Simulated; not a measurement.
Species: fluoroform, CHF₃ (charge 0, singlet). SMILES: FC(F)F
Coordinates optimised at B3LYP-D3(BJ)/def2-TZVP:
```
C
F 1 1.3402
F 1 1.3402 2 108.50
F 1 1.3402 2 108.50 3 117.69
H 1 1.0903 2 110.43 4 121.16
```
Charge 0, spin multiplicity 1.

Parts of the frozen-core correlation energy in STO-3G (hartree). Frozen orbitals: 4; correlated occupied orbitals by spin: 13 and 13; virtual: 4 and 4. Spin-orbit coupling is left out. Non-relativistic.

| term | value |
|---|---|
| reference (HF) | -332.09575 |
| MP2 opposite-spin | -0.08089 |
| MP2 same-spin | -0.01437 |
| CCSD correlation | -0.12115 |
| (T) | -0.00375 |
| FCI minus CCSD(T) | -0.00089 |
| T1 diagnostic | 0.009 |
| largest doubles amplitude | 0.044 |
